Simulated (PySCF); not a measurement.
## Highest orbital energy against ionisation energy along the halogens

Calculated with PySCF 2.14, no spin-orbit coupling. Each cell gives −ε(HOMO) / ΔSCF in eV; NIST values include spin-orbit coupling, (s) semi-empirical, (t) theoretical.

```tsv
species	UHF	LDA	PBE	PBE0	r2SCAN	NIST (lowest levels)
F (aug-cc-pwCVTZ, non-relativistic)	18.511 / 15.668	10.378 / 17.973	10.311 / 17.668	12.574 / 17.459	10.806 / 17.561	17.423
Cl (aug-cc-pwCVTZ, non-relativistic)	13.092 / 11.770	8.215 / 13.207	8.137 / 12.979	9.608 / 12.961	8.468 / 13.006	12.968
Br (aug-cc-pwCVTZ-PP with ECP10MDF, ECP)	11.782 / 10.714	7.537 / 12.032	7.415 / 11.756	8.732 / 11.769	7.747 / 11.836	11.814
I (aug-cc-pwCVTZ-PP with ECP28MDF, ECP)	10.417 / 9.538	6.869 / 10.789	6.723 / 10.502	7.871 / 10.525	7.000 / 10.531	10.451
At (aug-cc-pwCVTZ-PP with ECP60MDF, ECP)	9.781 / 8.972	6.531 / 10.259	6.355 / 9.949	7.429 / 9.959	6.605 / 9.925	9.318
```

Question: How far is −ε(HOMO) from ΔSCF on average for each method, and why?

Answer: UHF 1.38 eV; LDA -4.95 eV; PBE -4.78 eV; PBE0 -3.29 eV; r2SCAN -4.45 eV. Hartree-Fock orbital energies lack relaxation and so exceed the ΔSCF value; semilocal functionals have convex E(N) from self-interaction, so their HOMO lies far too high; exact exchange moves hybrids part of the way back.
